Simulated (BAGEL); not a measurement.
**C2H5NO (Acetaldoxime) at HF/def2-SVP (density fitting with cc-pvqz-jkfit)**

What is the vertical ionisation energy of C2H5NO (Acetaldoxime) at HF/def2-SVP (density fitting with cc-pvqz-jkfit)? 

The calculation is run with BAGEL 1.2.2.

10 further runs of the same task are left out: 10 set aside as unsound or not needed.

### 1 The structure to begin with

C2H5NO: 9 atoms, total charge 0, spin state singlet. As SMILES, `C/C=N/O`. The coordinates come from a PBE0-D4/def2-TZVP relaxation. This is one conformer, not always the lowest.

Bond lengths: C1–C2 1.484 Å, C2–N3 1.265 Å, N3–O4 1.386 Å, C1–H5 1.094 Å, C1–H6 1.090 Å, C1–H7 1.094 Å, C2–H8 1.092 Å, O4–H9 0.961 Å. Some angles: C1–C2–N3 120.1°, C2–N3–O4 111.8°, C1–C2–H8 119.8°, N3–C2–H8 120.1°, C2–C1–H5 110.7°, C2–C1–H6 110.4°, C2–C1–H7 110.7°, N3–O4–H9 102.9°, H5–C1–H6 109.0°, H5–C1–H7 107.0°.

### 2 A single-point energy at HF/def2-SVP (density fitting with cc-pvqz-jkfit)

The input, job.json:

```json
{ "bagel" : [

{
  "title" : "molecule",
  "basis" : "svp",
  "df_basis" : "cc-pvqz-jkfit",
  "angstrom" : true,
  "geometry" : [
    { "atom" : "C", "xyz" : [   -0.999280,    0.587920,    0.688160 ] },
    { "atom" : "C", "xyz" : [   -0.158930,   -0.219510,   -0.230580 ] },
    { "atom" : "N", "xyz" : [    1.101880,   -0.122630,   -0.187900 ] },
    { "atom" : "O", "xyz" : [    1.712900,   -0.949740,   -1.116540 ] },
    { "atom" : "H", "xyz" : [   -1.619700,   -0.060530,    1.313900 ] },
    { "atom" : "H", "xyz" : [   -0.373670,    1.207730,    1.329990 ] },
    { "atom" : "H", "xyz" : [   -1.679180,    1.232480,    0.123170 ] },
    { "atom" : "H", "xyz" : [   -0.631750,   -0.898110,   -0.944170 ] },
    { "atom" : "H", "xyz" : [    2.647720,   -0.777630,   -0.976020 ] }
  ]
},
{
  "title" : "hf"
},
{
  "title" : "print",
  "file" : "orbitals.molden",
  "orbitals" : true
}

]}
```

Run with:

```console
$ BAGEL_NUM_THREADS=1 BAGEL job.json > job.out
```

Output:

```text
* using 1 threads per process

  ===============================================================
  ===============================================================

  *** Geometry ***

  { "atom" : "C", "xyz" : [     -1.888366,      1.111008,      1.300434 ] },
  { "atom" : "C", "xyz" : [     -0.300334,     -0.414814,     -0.435733 ] },
  { "atom" : "N", "xyz" : [      2.082251,     -0.231737,     -0.355080 ] },
  { "atom" : "O", "xyz" : [      3.236912,     -1.794748,     -2.109955 ] },
  { "atom" : "H", "xyz" : [     -3.060789,     -0.114385,      2.482911 ] },
  { "atom" : "H", "xyz" : [     -0.706134,      2.282279,      2.513317 ] },
  { "atom" : "H", "xyz" : [     -3.173190,      2.329050,      0.232758 ] },
  { "atom" : "H", "xyz" : [     -1.193834,     -1.697182,     -1.784223 ] },
  { "atom" : "H", "xyz" : [      5.003466,     -1.469508,     -1.844410 ] },

  Number of auxiliary basis functions:      679

  Since a DF basis is specified, we compute 2- and 3-index integrals:
    o Being stored without compression. Storage requirement is 0.036 GB

  Number of basis functions:       81
  Number of electrons      :       32

    * METHOD: MOLECULE                             0.49

  *** RHF ***

  === Nuclear Repulsion ===
   118.0212634673

      * DIIS with orbital gradients will be used.

  === RHF iteration (svp) ===
      0       -207.58993210          0.01540810           0.08
      1       -207.70367905          0.00727265           0.08
      2       -207.72645355          0.00190529           0.08
      3       -207.72847818          0.00063314           0.08
      4       -207.72868883          0.00012747           0.08
      5       -207.72870994          0.00004471           0.08
      6       -207.72871298          0.00001167           0.08
      7       -207.72871317          0.00000385           0.08
      8       -207.72871319          0.00000174           0.08
      9       -207.72871319          0.00000046           0.08
     10       -207.72871319          0.00000020           0.08
     11       -207.72871319          0.00000007           0.08
     12       -207.72871319          0.00000003           0.08
     13       -207.72871319          0.00000001           0.08
     14       -207.72871319          0.00000000           0.08
    * SCF iteration converged.

    * Permanent dipole moment:
           (    0.325240,    -0.103026,    -0.128045) a.u.

    * METHOD: HF                                   1.40

    * METHOD: PRINT                                0.02

  ===============================================================
```

Run time: 2 s. Hardware: 1 thread of Arm Neoverse V1, shared host; peak memory 0.13 GiB.

### 3 The doublet cation at the same level

The input, calc.json:

```json
{ "bagel": [

{
  "title": "molecule",
  "basis": "svp",
  "df_basis": "cc-pvqz-jkfit",
  "angstrom": "true",
  "geometry": [
    { "atom": "C", "xyz": [      -0.999280,       0.587920,       0.688160 ] },
    { "atom": "C", "xyz": [      -0.158930,      -0.219510,      -0.230580 ] },
    { "atom": "N", "xyz": [       1.101880,      -0.122630,      -0.187900 ] },
    { "atom": "O", "xyz": [       1.712900,      -0.949740,      -1.116540 ] },
    { "atom": "H", "xyz": [      -1.619700,      -0.060530,       1.313900 ] },
    { "atom": "H", "xyz": [      -0.373670,       1.207730,       1.329990 ] },
    { "atom": "H", "xyz": [      -1.679180,       1.232480,       0.123170 ] },
    { "atom": "H", "xyz": [      -0.631750,      -0.898110,      -0.944170 ] },
    { "atom": "H", "xyz": [       2.647720,      -0.777630,      -0.976020 ] }
  ]
},

{
  "title": "uhf",
  "charge": 1,
  "nopen": 1
},

{
  "title": "print",
  "file": "orbitals.molden",
  "orbitals": "true"
}

]}
```

Run with:

```console
$ BAGEL_NUM_THREADS=1 BAGEL calc.json > calc.out
```

Output:

```text
* using 1 threads per process

  ===============================================================
  ===============================================================

  *** Geometry ***

  { "atom" : "C", "xyz" : [     -1.888366,      1.111008,      1.300434 ] },
  { "atom" : "C", "xyz" : [     -0.300334,     -0.414814,     -0.435733 ] },
  { "atom" : "N", "xyz" : [      2.082251,     -0.231737,     -0.355080 ] },
  { "atom" : "O", "xyz" : [      3.236912,     -1.794748,     -2.109955 ] },
  { "atom" : "H", "xyz" : [     -3.060789,     -0.114385,      2.482911 ] },
  { "atom" : "H", "xyz" : [     -0.706134,      2.282279,      2.513317 ] },
  { "atom" : "H", "xyz" : [     -3.173190,      2.329050,      0.232758 ] },
  { "atom" : "H", "xyz" : [     -1.193834,     -1.697182,     -1.784223 ] },
  { "atom" : "H", "xyz" : [      5.003466,     -1.469508,     -1.844410 ] },

  Number of auxiliary basis functions:      679

  Since a DF basis is specified, we compute 2- and 3-index integrals:
    o Being stored without compression. Storage requirement is 0.036 GB

  Number of basis functions:       81
  Number of electrons      :       32

    * METHOD: MOLECULE                             0.48

  *** Open-shell HF ***

  === Nuclear Repulsion ===
   118.0212634673

      * DIIS with orbital gradients will be used.

  === UHF iteration (svp) ===
      0       -207.28280069          0.02658554           0.16
      1       -207.36992719          0.01378614           0.16
      2       -207.38227397          0.01039493           0.16
      3       -207.39405050          0.00158739           0.16
      4       -207.39494964          0.00060819           0.16
      5       -207.39518635          0.00039082           0.16
      6       -207.39537802          0.00033749           0.17
      7       -207.39548991          0.00032528           0.16
      8       -207.39585791          0.00026092           0.16
      9       -207.39627914          0.00025484           0.18
     10       -207.39665901          0.00018736           0.17
     11       -207.39685247          0.00016548           0.16
     12       -207.39696959          0.00022440           0.16
     13       -207.39696230          0.00013571           0.16
     14       -207.39698731          0.00010362           0.16
     15       -207.39701361          0.00000862           0.17
     16       -207.39701415          0.00000470           0.16
     17       -207.39701426          0.00000316           0.17
     18       -207.39701430          0.00000083           0.17
     19       -207.39701430          0.00000025           0.16
     20       -207.39701431          0.00000018           0.15
     21       -207.39701431          0.00000014           0.15
     22       -207.39701431          0.00000012           0.16
     23       -207.39701431          0.00000007           0.16
     24       -207.39701431          0.00000003           0.17
     25       -207.39701431          0.00000002           0.16
     26       -207.39701431          0.00000001           0.16
     27       -207.39701431          0.00000001           0.18
     28       -207.39701431          0.00000001           0.16
     29       -207.39701431          0.00000001           0.16
    * SCF iteration converged.

    * S^2 (UHF) is 0.7746

    * Permanent dipole moment:
           (   -0.214446,     0.365938,     0.408078) a.u.

    * METHOD: UHF                                  5.05

    * METHOD: PRINT                                0.02

  ===============================================================
```

It took 5.7 s on 1 thread of Arm Neoverse V1, shared host; peak memory 0.13 GiB.

### 4 Outcome

Level: HF/def2-SVP (density fitting with cc-pvqz-jkfit).

```
                                          quantity          value
                      singlet C2H5NO: total energy  -207.72871 Eh
                     singlet C2H5NO: dipole moment         0.93 D
                       singlet C2H5NO: HOMO energy      -10.50 eV
                       singlet C2H5NO: LUMO energy        4.66 eV
                     singlet C2H5NO: HOMO–LUMO gap       15.16 eV
                      doublet cation: total energy  -207.39701 Eh
                              doublet cation: ⟨S²⟩          0.775
vertical ionisation energy (to the doublet cation)       9.026 eV
```

What this shows: Removing an electron at fixed nuclei costs 9.03 eV (871 kJ/mol). −ε(HOMO) before ionisation, 10.50 eV, is 1.47 eV above this ionisation energy.
